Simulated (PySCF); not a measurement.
These are PySCF with B3LYP-D3(BJ)/def2-TZVP // B3LYP-D3(BJ)/def2-SVP values and carry that method's errors. Isolated molecules, 0 K electronic values unless said otherwise. B3LYP has the VWN-RPA correlation part, as in Gaussian. 

Reference species (SMILES): `N` (neutral, multiplicity 1).

- HOMO: -7.45 eV
- HOMO–LUMO gap: 8.03 eV
- dipole moment: 1.78 D

After one change: the HOMO rises by 0.29 eV; the HOMO–LUMO gap drops by 1.93 eV; the dipole moment goes up by 0.44 D.

Task: What was changed between the two runs? The new species is one of these.
A. `c1ccncc1`
B. `CSC`
C. `COC`
D. `O`

Result: A, `c1ccncc1`
